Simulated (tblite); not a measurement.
# singlet C4H4F+: levels of theory compared

Aim: a comparison of 3 runs (IPEA1-xTB, GFN2-xTB, GFN1-xTB) of singlet C4H4F+. 

The results are computed with tblite 0.8.0.

12 further runs of the same task are left out: 12 set aside as unsound or not needed.

**1. The molecule**

C4H4F+: 9 atoms, total charge +1, spin state singlet. SMILES of the parent species: `C=C1C[C]1F`. The coordinates come from a GFN2-xTB relaxation. That shape belongs to the parent species and isn't relaxed for this state.

Bond lengths: C1–C2 1.340 Å, C2–C3 1.521 Å, C2–C4 1.356 Å, C3–C4 1.469 Å, C4–F5 1.325 Å, C1–H6 1.076 Å, C1–H7 1.075 Å, C3–H8 1.086 Å, C3–H9 1.087 Å. Some angles: C1–C2–C3 146.1°, C1–C2–C4 152.7°, C3–C2–C4 61.1°, C2–C3–C4 53.9°, C2–C4–C3 65.0°, C2–C4–F5 147.5°, C3–C4–F5 141.7°, C2–C1–H6 121.0°, C2–C1–H7 121.0°, C2–C3–H8 119.5°.

**2. Energy and forces at IPEA1-xTB (run 1)**

The input, geom.xyz:

```xyz
9

C     -1.476440     0.509640    -0.386210
C     -0.214720     0.109230    -0.178030
C      0.758040    -0.547440     0.790200
C      1.062650    -0.105950    -0.577610
F      2.072390     0.275080    -1.346890
H     -1.775050     0.934810    -1.328120
H     -2.220320     0.417720     0.384090
H      0.670650    -1.609710     0.997590
H      1.122800     0.016600     1.644980
```

The input, script.py:

```python
import json
import numpy as np
from ase.io import read
from tblite.ase import TBLite
from ase.units import Debye

system = read("geom.xyz")
start = system.get_positions()

system.calc = TBLite(
    method="IPEA1-xTB",
    charge=1,
    accuracy=0.1,
    spin_polarization=1.0,
    verbosity=0,
)
print(f"Energy: {system.get_potential_energy():.6f} eV")
print(f"Dipole: {np.linalg.norm(system.get_dipole_moment()) / Debye:.4f} D")
print("Charges:", np.round(system.get_charges(), 4))
print("Forces (eV/angstrom):")
for a, F in zip(system, system.get_forces()):
    print(f"{a.symbol:<2} {F[0]:11.6f} {F[1]:11.6f} {F[2]:11.6f}")
json.dump(dict(energy=system.get_potential_energy(), forces=system.get_forces().tolist(), dipole=system.get_dipole_moment().tolist(), charges=system.get_charges().tolist(),
               symbols=system.get_chemical_symbols(), start=start.tolist(), final=system.positions.tolist()), open("results.json", "w"))
```

Launch:

```
$ python script.py
```

Output:

```text
Energy: -452.872163 eV
Dipole: 0.7822 D
Charges: [0.0715 0.0701 0.007  0.2521 0.0224 0.1449 0.1449 0.1445 0.1426]
Forces (eV/angstrom):
C     0.492957   -0.042434   -0.201741
C    -0.802282   -0.376765    0.128481
C    -0.005134   -0.004220   -0.877941
C     3.464556    1.567200   -0.699813
F    -3.034995   -1.263322    2.007324
H    -0.200501   -0.044512   -0.321538
H    -0.193257    0.182820    0.255822
H    -0.079551    0.020673   -0.087263
H     0.358206   -0.039440   -0.203331
```

Wall time 1.5 s (1 thread of Intel Xeon at 2.50GHz (Skylake/Cascade Lake), shared host); peak memory 0.09 GiB.

**3. Energy and gradient at GFN2-xTB (run 2)**

The input, script.py:

```python
import json
import numpy as np
from tblite.interface import Calculator

symbols = ["C", "C", "C", "C", "F", "H", "H", "H", "H"]
numbers = np.array([6, 6, 6, 6, 9, 1, 1, 1, 1])
positions = np.array([  # bohr
    [-2.790067, 0.963080, -0.729831],
    [-0.405762, 0.206415, -0.336428],
    [1.432488, -1.034512, 1.493262],
    [2.008117, -0.200216, -1.091525],
    [3.916250, 0.519826, -2.545253],
    [-3.354358, 1.766535, -2.509783],
    [-4.195797, 0.789376, 0.725825],
    [1.267345, -3.041911, 1.885172],
    [2.121784, 0.031369, 3.108562],
])

calculator = Calculator("GFN2-xTB", numbers, positions, charge=1, uhf=0)
calculator.set("accuracy", 0.1)
res = calculator.singlepoint()

print(f"total energy: {res.get('energy'):.8f} Eh")
eps = np.atleast_2d(res.get("orbital-energies")) * 27.211386
occ = np.atleast_2d(res.get("orbital-occupations"))
filled = occ.sum(axis=0) if eps.shape[0] == 1 else occ[0]
homo = np.nonzero(filled > 0.5)[0].max()
print("  MO   occupation   energy/eV")
for i in range(max(0, homo - 4), min(eps.shape[1], homo + 5)):
    print(f"{i + 1:4d} {filled[i]:10.4f} {eps[0, i]:12.4f}")
mu = res.get("dipole") * 2.541746
print(f"dipole: {np.linalg.norm(mu):.4f} D, components " + " ".join(f"{c:.4f}" for c in mu))
q = res.get("charges")
g = res.get("gradient")
print("atom     charge      dE/dx        dE/dy        dE/dz   (Eh/bohr)")
for i, s in enumerate(symbols):
    print(f"{s:<2}{i + 1:<3} {q[i]:9.4f} {g[i, 0]:12.7f} {g[i, 1]:12.7f} {g[i, 2]:12.7f}")
print(f"gradient norm {np.linalg.norm(g):.6f} Eh/bohr")
out = {k: np.asarray(res.get(k)).tolist() for k in ("energy", "gradient", "charges", "dipole", "orbital-energies", "orbital-occupations")}
out.update(symbols=symbols, positions=(positions * 0.529177210903).tolist())
json.dump(out, open("results.json", "w"))
```

Launch:

```
$ python script.py
```

Output:

```text
------------------------------------------------------------
  cycle        total energy    energy error   density error
------------------------------------------------------------
      1     -14.61341256305  -1.4820100E+01   2.1307496E-01
      2     -14.63269454608  -1.9281983E-02   1.5053398E-01
      3     -14.65927947677  -2.6584931E-02   8.9005115E-02
      4     -14.69731442593  -3.8034949E-02   5.5711073E-02
      5     -14.71527836293  -1.7963937E-02   8.6256494E-03
      6     -14.71535239061  -7.4027680E-05   4.4832448E-03
      7     -14.71536595009  -1.3559483E-05   1.3423670E-03
      8     -14.71537439895  -8.4488664E-06   5.8998399E-04
      9     -14.71537539978  -1.0008287E-06   5.9176793E-05
     10     -14.71537540403  -4.2487471E-09   2.5763603E-05
     11     -14.71537540846  -4.4321524E-09   5.4011406E-06
     12     -14.71537540855  -8.8585139E-11   1.8120136E-06
------------------------------------------------------------

 total:                                   0.007 sec
total energy: -14.71537541 Eh
  MO   occupation   energy/eV
   9     2.0000     -20.3854
  10     2.0000     -20.2698
  11     2.0000     -18.9392
  12     2.0000     -18.4320
  13     2.0000     -18.3645
  14     0.0000     -16.3090
  15     0.0000     -11.9347
  16     0.0000      -8.4398
  17     0.0000      -6.6063
dipole: 0.4906 D, components -0.3185 -0.3199 0.1921
atom     charge      dE/dx        dE/dy        dE/dz   (Eh/bohr)
C 1     -0.0028   -0.0078939    0.0005171    0.0031220
C 2      0.0636    0.0219470    0.0042981   -0.0022859
C 3     -0.0783   -0.0017466   -0.0025931    0.0197130
C 4      0.2958   -0.0546546   -0.0222277    0.0087138
F 5     -0.0002    0.0423296    0.0188679   -0.0281598
H 6      0.1731    0.0026433    0.0003377    0.0050880
H 7      0.1763    0.0023060   -0.0021516   -0.0043753
H 8      0.1885    0.0008147    0.0011693   -0.0015105
H 9      0.1839   -0.0057455    0.0017823   -0.0003052
gradient norm 0.087044 Eh/bohr
```

Wall time 0.31 s (1 thread of Intel Xeon at 2.50GHz (Skylake/Cascade Lake), shared host).

**4. Energy and gradient at GFN1-xTB (run 3)**

The input, input.xyz:

```xyz
9

C     -1.476440     0.509640    -0.386210
C     -0.214720     0.109230    -0.178030
C      0.758040    -0.547440     0.790200
C      1.062650    -0.105950    -0.577610
F      2.072390     0.275080    -1.346890
H     -1.775050     0.934810    -1.328120
H     -2.220320     0.417720     0.384090
H      0.670650    -1.609710     0.997590
H      1.122800     0.016600     1.644980
```

The input, run.py:

```python
import json
import numpy as np
from tblite.interface import Calculator
from tblite.interface import symbols_to_numbers

symbols = list(map(str, np.loadtxt("input.xyz", skiprows=2, usecols=0, dtype=str, ndmin=1)))
numbers = np.array(symbols_to_numbers(symbols))
positions = np.loadtxt("input.xyz", skiprows=2, usecols=(1, 2, 3), ndmin=2) / 0.52917721

calc = Calculator("GFN1-xTB", numbers, positions, charge=1, uhf=0)
calc.set("accuracy", 0.1)
result = calc.singlepoint()

print(f"Energy: {result.get('energy') * 627.5095:.8f} kcal/mol")
eps = np.atleast_2d(result.get("orbital-energies")) * 27.211386
occ = np.atleast_2d(result.get("orbital-occupations"))
filled = occ.sum(axis=0) if eps.shape[0] == 1 else occ[0]
homo = np.nonzero(filled > 0.5)[0].max()
print(f"HOMO {eps[0, homo]:.4f} eV")
if homo + 1 < eps.shape[1]:
    print(f"LUMO {eps[0, homo + 1]:.4f} eV, gap {eps[0, homo + 1] - eps[0, homo]:.4f} eV")
mu = result.get("dipole") * 2.541746
print(f"Dipole moment: {np.linalg.norm(mu):.4f} D, components " + " ".join(f"{c:.4f}" for c in mu))
q = result.get("charges")
g = result.get("gradient")
print("atom     charge      dE/dx        dE/dy        dE/dz   (Eh/bohr)")
for i, s in enumerate(symbols):
    print(f"{s:<2}{i + 1:<3} {q[i]:9.4f} {g[i, 0]:12.7f} {g[i, 1]:12.7f} {g[i, 2]:12.7f}")
print(f"gradient norm {np.linalg.norm(g):.6f} Eh/bohr")
out = {k: np.asarray(result.get(k)).tolist() for k in ("energy", "gradient", "charges", "dipole", "orbital-energies", "orbital-occupations")}
out.update(symbols=symbols, positions=(positions * 0.529177210903).tolist())
json.dump(out, open("results.json", "w"))
```

Launch:

```
$ python run.py
```

Output:

```text
------------------------------------------------------------
  cycle        total energy    energy error   density error
------------------------------------------------------------
      1     -14.99925939115  -1.5194250E+01   6.3126034E-01
      2     -15.08576087483  -8.6501484E-02   3.5924647E-01
      3     -15.05580161123   2.9959264E-02   2.2068272E-01
      4     -15.10395377400  -4.8152163E-02   5.3260225E-02
      5     -15.11033164301  -6.3778690E-03   4.5311014E-03
      6     -15.11034049587  -8.8528568E-06   1.4877905E-03
      7     -15.11034244767  -1.9517979E-06   1.2630348E-03
      8     -15.11034397282  -1.5251530E-06   2.2096495E-04
      9     -15.11034401513  -4.2302950E-08   1.1914234E-04
     10     -15.11034404544  -3.0312076E-08   2.2461358E-05
     11     -15.11034404648  -1.0467343E-09   7.8268612E-07
------------------------------------------------------------

 total:                                   0.008 sec
Energy: -9481.88443744 kcal/mol
HOMO -19.3748 eV
LUMO -17.0183 eV, gap 2.3565 eV
Dipole moment: 0.4838 D, components -0.4062 -0.1813 -0.1902
atom     charge      dE/dx        dE/dy        dE/dz   (Eh/bohr)
C 1      0.1106   -0.0048406   -0.0000932    0.0023863
C 2      0.0342    0.0109880    0.0059160   -0.0014545
C 3     -0.0407   -0.0015786   -0.0023790    0.0195948
C 4      0.4214   -0.0527297   -0.0217663    0.0084886
F 5     -0.0721    0.0449609    0.0188227   -0.0299229
H 6      0.1294    0.0031533   -0.0000050    0.0058543
H 7      0.1274    0.0037523   -0.0023495   -0.0047328
H 8      0.1448    0.0016345    0.0019946   -0.0003042
H 9      0.1452   -0.0053400   -0.0001403    0.0000904
gradient norm 0.085428 Eh/bohr
```

It took 0.35 s on 1 thread of Intel Xeon at 2.50GHz (Skylake/Cascade Lake), shared host.

**5. Overview of the runs**

```
run      level  spin polarization  energy (Eh)  largest force (eV/Å)  wall time
  1  IPEA1-xTB                  1   -16.642745                 3.866      1.5 s
  2   GFN2-xTB                  –   -14.715375                 3.067     0.31 s
  3   GFN1-xTB                  –   -15.110344                 2.966     0.35 s
```

**6. What came out**

| quantity | value |
| --- | --- |
| run 3: total energy | -15.11034 Eh |
| run 3: HOMO energy | -19.37 eV |
| run 3: LUMO energy | -17.02 eV |
| run 3: HOMO–LUMO gap | 2.36 eV |
| run 3: largest force on an atom | 2.966 eV/Å |

Force-field and semi-empirical energies have zeros of their own, so their totals don't compare. All runs together took 2.2 s, the longest 1.5 s.
